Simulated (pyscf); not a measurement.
Four-centre exchange: H₃C–In [singlet] + silanol (HO–SiH₃) → H₃Si–O–In [singlet] + methane (CH₄)

Gas phase, singlet surface, charge 0. Bonds broken: In1–C2, O6–H8. Bonds formed: In1–O6, C2–H8. Structures and frequencies: ωB97X-D3(BJ)/def2-SVP in PySCF.

Transition state (Å):

```xyz
11

In     0.2248    -1.8471    -0.0382
C     -2.1711    -1.2558    -0.3289
H     -2.2722    -1.7072    -1.3340
H     -2.8964    -0.4193    -0.3092
H     -2.5535    -1.9927     0.4026
O     -0.2335     0.4241     0.2598
Si    -0.0057     2.0255     0.6262
H     -1.1755    -0.1580     0.0131
H     -0.3837     2.9066    -0.5198
H      1.4380     2.2406     0.9372
H     -0.8159     2.4328     1.8141
```

One imaginary mode, 1021i cm⁻¹; descent along it reached the two sides named, in the forms told below.

```json
[
 {"bond": "In1–C2", "change": "breaks", "reactant side (Å)": "2.270", "saddle": "2.485", "product side": "3.4"},
 {"bond": "O6–H8", "change": "breaks", "reactant side (Å)": "0.965", "saddle": "1.134", "product side": "2.505"},
 {"bond": "In1–O6", "change": "forms", "reactant side (Å)": "2.6", "saddle": "2.336", "product side": "2.043"},
 {"bond": "C2–H8", "change": "forms", "reactant side (Å)": "2.6", "saddle": "1.521", "product side": "1.100"}
]
```

Electronic energies relative to the separated reactants (eV):

| level | barrier | reaction energy | reverse barrier |
|---|---|---|---|
| ωB97X-D3(BJ)/def2-TZVP | 0.00 | -1.70 | 1.70 |
| PBE/def2-TZVP | -0.15 | -1.69 | 1.54 |
| r²SCAN/def2-TZVP | -0.17 | -1.77 | 1.60 |
| B3LYP-D3(BJ)/def2-TZVP | -0.07 | -1.78 | 1.71 |
| PBE0-D3(BJ)/def2-TZVP | -0.09 | -1.66 | 1.57 |
| M06-2X/def2-TZVP | -0.06 | -1.75 | 1.68 |
| ωB97M-D3(BJ)/def2-TZVP | 0.04 | -1.68 | 1.72 |
| HF/def2-TZVP | 0.65 | -1.76 | 2.41 |

With ωB97M-D3(BJ)/def2-TZVP energies and thermal terms (ideal gas, 1 atm, RRHO with modes under 100 cm⁻¹ raised to 100, one conformer, R ln 2 for chiral ones without a mode under 150 cm⁻¹), in eV:

```
T (K)    ΔH‡   ΔG‡     ΔH     ΔG
-----  -----  ----  -----  -----
298    -0.02  0.42  -1.64  -1.56
600    -0.01  0.87  -1.66  -1.48
900     0.02  1.30  -1.67  -1.39
1200    0.05  1.73  -1.68  -1.29
```

On the reactant side the descent ends in a bound adduct (not fully relaxed), 0.37 eV under the separated species and 0.37 eV under the saddle at ωB97X-D3(BJ)/def2-TZVP. At PBE, r²SCAN, B3LYP-D3(BJ), PBE0-D3(BJ), M06-2X the saddle lies under the separated reactants, which points to a path from their complex (located at ωB97X-D3(BJ) alone). One saddle was located; it need not be the lowest between these sides. Elements past Kr carry the def2 core potentials, without spin-orbit coupling.
